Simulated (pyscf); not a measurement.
**Concerted two-bond exchange: NH₃ + H₂N–SiH₂–SiH₃ -> H₂N–SiH₂–SiH₃ + NH₃**

Gas phase, singlet surface, charge 0. Bonds broken: N1–H9, N2–Si7. Bonds formed: N1–Si7, N2–H9. Single points on ωB97X-D3(BJ)/def2-SVP structures (PySCF, gas phase).

Transition state (Å):

```xyz
14

N     -1.4026    -0.8038     0.0191
N     -2.2421     1.3470     0.6143
H     -1.3971    -1.6806     0.5409
H     -1.1709    -1.0324    -0.9492
H     -2.7456     1.6483     1.4497
H     -2.3219     2.0845    -0.0876
Si    -0.4272     0.7514     0.9410
Si     1.1431     0.7344    -0.7936
H     -2.3460     0.2246     0.2207
H     -0.2425    -0.1144     2.1509
H     -0.0629     2.0959     1.5955
H      1.7392    -0.6269    -0.9689
H      2.2497     1.7311    -0.6635
H      0.4094     1.0414    -2.0683
```

One imaginary mode, 1094i cm⁻¹; descent along it reached the two sides named, in the forms told below.

| bond | change | reactant side (Å) | saddle | product side |
|---|---|---|---|---|
| N1–H9 | breaks | 1.023 | 1.410 | 3.5 |
| N2–Si7 | breaks | 1.763 | 1.938 | 3.0 |
| N1–Si7 | forms | 3.1 | 2.054 | 1.740 |
| N2–H9 | forms | 2.271 | 1.194 | 1.020 |

Electronic energies relative to the separated reactants (kJ/mol):

```json
[
 {"level": "ωB97X-D3(BJ)/def2-TZVP", "barrier": "124.5", "reaction energy": "0.0", "reverse barrier": "124.5"},
 {"level": "PBE/def2-TZVP", "barrier": "105.9", "reaction energy": "0.0", "reverse barrier": "105.9"},
 {"level": "r²SCAN/def2-TZVP", "barrier": "114.1", "reaction energy": "0.0", "reverse barrier": "114.1"},
 {"level": "B3LYP-D3(BJ)/def2-TZVP", "barrier": "125.4", "reaction energy": "0.0", "reverse barrier": "125.4"},
 {"level": "PBE0-D3(BJ)/def2-TZVP", "barrier": "110.6", "reaction energy": "0.0", "reverse barrier": "110.6"},
 {"level": "M06-2X/def2-TZVP", "barrier": "124.8", "reaction energy": "0.0", "reverse barrier": "124.8"},
 {"level": "ωB97M-D3(BJ)/def2-TZVP", "barrier": "124.7", "reaction energy": "0.0", "reverse barrier": "124.7"},
 {"level": "HF/def2-TZVP", "barrier": "210.4", "reaction energy": "0.0", "reverse barrier": "210.4"}
]
```

With ωB97M-D3(BJ)/def2-TZVP energies and thermal terms (ideal gas, 1 atm, RRHO with modes under 100 cm⁻¹ raised to 100, one conformer, R ln 2 for chiral ones without a mode under 150 cm⁻¹), in kJ/mol:

| T (K) | ΔH‡ | ΔG‡ | ΔH | ΔG |
|---|---|---|---|---|
| 298 | 119.7 | 167.7 | 0.0 | 0.0 |
| 600 | 119.9 | 216.4 | 0.0 | 0.0 |
| 900 | 122.5 | 264.2 | 0.0 | 0.0 |
| 1200 | 125.8 | 310.9 | 0.0 | 0.0 |

On the reactant side the descent ends in a complex, 22.1 kJ/mol under the separated species and 146.7 kJ/mol under the saddle at ωB97X-D3(BJ)/def2-TZVP. On the product side the descent ends in a complex (not fully relaxed), 22.6 kJ/mol under the separated species and 147.1 kJ/mol under the saddle at ωB97X-D3(BJ)/def2-TZVP. H₂N–SiH₂–SiH₃ lies 61.7 kJ/mol over its isomer H₃Si–NH–SiH₃ (electronic energy, ωB97M-D3(BJ)/def2-TZVP). This is the saddle that the search found; another between the same sides may lie lower.
